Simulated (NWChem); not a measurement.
Molecule: acetic acid (C$_{2}$H$_{4}$O$_{2}$); SMILES CC(=O)O

```xyz
8

C     -0.0342     1.3883     0.0000
C      0.1062    -0.1045     0.0000
O     -1.0893    -0.7161     0.0000
O      1.1418    -0.7142     0.0000
H      0.9582     1.8512     0.0000
H     -0.6027     1.7099    -0.8848
H     -0.6027     1.7099     0.8848
H     -0.9060    -1.6682     0.0000
```
Atoms are numbered in this order, from 1.

Results from NWChem. Geometry optimised at PBE0/def2-SVP; all other runs use it. 

| quantity | level | value |
|---|---|---|
| dipole (D) | B3LYP/def2-SVP | 1.63 |
| charge (e), ESP O3 | B3LYP/def2-SVP | -0.59 |
| cavity-dispersion-structure term (kcal/mol) in 1,4-dioxane | PBE/def2-SVP, SMD | ? |
| anisotropy (bohr³) at 589 nm | B3LYP/def2-SVP | ? |
| highest harmonic frequency (cm⁻¹) | PBE0/def2-SVP | 3809 |

**Question.** Some entries are withheld; supply them.

**Answer.** 
- cavity-dispersion-structure term (kcal/mol) in 1,4-dioxane, value: -1.6
- anisotropy (bohr³) at 589 nm, value: 11.5
